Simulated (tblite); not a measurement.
C3H5O (doublet state).
SMILES with atom numbers: `[CH2:1][C@H:2]1[CH2:3][O:4]1` (hydrogens: H5, H6 on C1; H7 on C2; H8, H9 on C3)

A start from a force field or distance geometry was refined with tblite, GFN2-xTB geometry optimisation, gas phase. Values at the start:

```json
{"coordinate": "C1–C2", "start": "1.520 Å"}
{"coordinate": "C1–H5", "start": "1.122 Å"}
{"coordinate": "C2–C3", "start": "1.501 Å"}
{"coordinate": "C2–O4", "start": "1.400 Å"}
{"coordinate": "C2–H7", "start": "1.093 Å"}
{"coordinate": "C3–O4", "start": "1.386 Å"}
{"coordinate": "C3–H8", "start": "1.102 Å"}
{"coordinate": "C3–H9", "start": "1.096 Å"}
{"coordinate": "C1–C2–C3", "start": "113.9°"}
{"coordinate": "C1–C2–O4", "start": "112.8°"}
{"coordinate": "C2–C1–H5", "start": "109.2°"}
{"coordinate": "C2–C3–H9", "start": "115.3°"}
{"coordinate": "C3–C2–H7", "start": "122.6°"}
{"coordinate": "O4–C2–H7", "start": "116.6°"}
{"coordinate": "O4–C3–H9", "start": "121.1°"}
{"coordinate": "H5–C1–H6", "start": "107.8°"}
{"coordinate": "C1–C2–C3–O4", "start": "103°"}
{"coordinate": "C1–C2–O4–C3", "start": "-104°"}
```

Problem. How do these coordinates change at the GFN2-xTB level?

Solution. 
| coordinate | GFN2-xTB (Å or °) | change |
| --- | --- | --- |
| C1–C2 | 1.433 | -0.087 |
| C1–H5 | 1.072 | -0.050 |
| C3–H8 | 1.085 | -0.017 |
| C2–O4 | 1.415 | +0.015 |
| C3–H9 | 1.084 | -0.012 |
| C2–C3 | 1.495 | -0.006 |
| C2–H7 | 1.088 | -0.005 |
| C3–O4 | 1.387 | +0.001 |
| H5–C1–H6 | 119.6 | +11.8 |
| C2–C1–H5 | 120.1 | +10.9 |
| C1–C2–C3 | 121.5 | +7.6 |
| C3–C2–H7 | 115.4 | -7.2 |
| C1–C2–O4 | 119.0 | +6.2 |
| O4–C3–H9 | 116.0 | -5.1 |
| C2–C3–H9 | 119.0 | +3.7 |
| O4–C2–H7 | 114.1 | -2.5 |
| C1–C2–O4–C3 | -111 | -7 |
| C1–C2–C3–O4 | 106 | +3 |

The energy falls by 64.4 kJ/mol over 46 L-BFGS steps, the largest force on an atom goes from 2.42 to 0.008 eV/Å, and the atoms move by 0.448 Å rms after alignment. The bond that changes most is C1–C2 (ends: carbon bonded to C and 2 H; carbon bonded to 2 C, O and H), which shortens by 0.087 Å. Bonds longer at the end by more than 0.005 Å: 1 of 9; shorter: 7. Among the dihedrals that turn most is H6–C1–C2–H7, from -97° to -7°. Rotational constants go from 18156, 7440, 6708 to 20077, 7085, 6465 MHz.

Its GFN2-xTB frequencies are all real (lowest 274 cm⁻¹).

One conformer stands for the species.

All values are computed, not measured.

Wall times with 9 atoms in the input: GFN2-xTB harmonic vibrations run, 0.08 s; GFN2-xTB geometry optimisation, 0.09 s. They ran on one thread of Arm Neoverse V2. Each time covers all that its run computed. The hosts were shared, so the times are rough.
